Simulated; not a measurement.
in.yaml

```yaml
crystal:
  periodic: [false, false, false]
  atoms:
    - {symbol: Al, position_ang: [0.000000, -0.109679, 1.487263]}
    - {symbol: Na, position_ang: [0.000000, 0.068293, -1.858683]}
    - {symbol: H, position_ang: [0.000000, 1.378335, 2.581553]}
basis:
  gaussian: {orbitals: cc-pVDZ}
magnetization: {spin_polarized: false, initial_magnetization: 1}
correlation: {method: sc_nevpt2, electrons: outside_noble_gas, active_space: {window: {electrons: 5, orbitals: 8}}}
output: {forces: true}
```

```sh
$ dft run in.yaml --threads 1 --pin off --events-out ev --progress --plain --max-ram 2393MiB
```

Output:

```
391 factors; integrals over basis functions are off by at most 1.3e-3 eV
mean field evaluation 1: about -11001.1743 eV, gradient 6.5e0 eV
mean field evaluation 2: about -11001.1766 eV, gradient 6.5e0 eV
mean field evaluation 4: about -11001.6031 eV, gradient 5.3e-1 eV
mean field evaluation 8: about -11001.6133 eV, gradient 3.0e-2 eV
mean field evaluation 16: about -11001.6092 eV, gradient 2.0e-1 eV
mean field evaluation 32: about -11000.8123 eV, gradient 4.9e-1 eV
mean field -11001.61332129 eV, -404.3018323959 hartree, gradient 2.7e-6 eV, S^2 0.750000; 6 other end points of the search recorded, 0 dependent functions left out
reference -11001.61332129 eV, -404.3018323959 hartree; 13, 12 occupied and 28, 29 virtual orbitals, 391 factors
state -11003.13742406 eV, -404.3578421399 hartree
state -11003.13742406 eV, -404.3578421399 hartree; corrected -11003.60676971 eV, -404.3750902743 hartree
state -11003.13506310 eV, -404.3577553760 hartree
state -11003.13506310 eV, -404.3577553760 hartree; corrected -11003.61214121 eV, -404.3752876732 hartree
state -11003.13506310 eV, -404.3577553760 hartree; corrected -11003.61214121 eV, -404.3752876732 hartree
the orbitals are reached from a further start. From the first start the search ends at -11003.13736078 eV, -404.3578398141 hartree
the calculation of the forces begins
WARN: the results are in doubt because another end's mean lies 0.002 eV lower, and its corrected mean 0.005 eV higher
Total energy: -11003.61214121 eV, -404.3752876732 hartree
Atom 0 at     0.000000    -0.109679     1.487263 Å, force     0.000000     0.932668     0.662209 eV/Å
Atom 1 at     0.000000     0.068293    -1.858683 Å, force     0.000000     0.032295     0.136355 eV/Å
Atom 2 at     0.000000     1.378335     2.581553 Å, force    -0.000000    -0.964963    -0.798565 eV/Å
Dipole moment:    -0.000000    -0.319612    -0.838491 e Å
In doubt: another end's mean lies 0.002 eV lower, and its corrected mean 0.005 eV higher
```

Forces (eV/Å):
```
Al   0.000  0.933  0.662
Na   0.000  0.032  0.136
H    0.000 -0.965 -0.799
```

Ran on 1 thread of Arm Neoverse N1, shared host: 19 s wall, 0.11 GiB peak host memory.
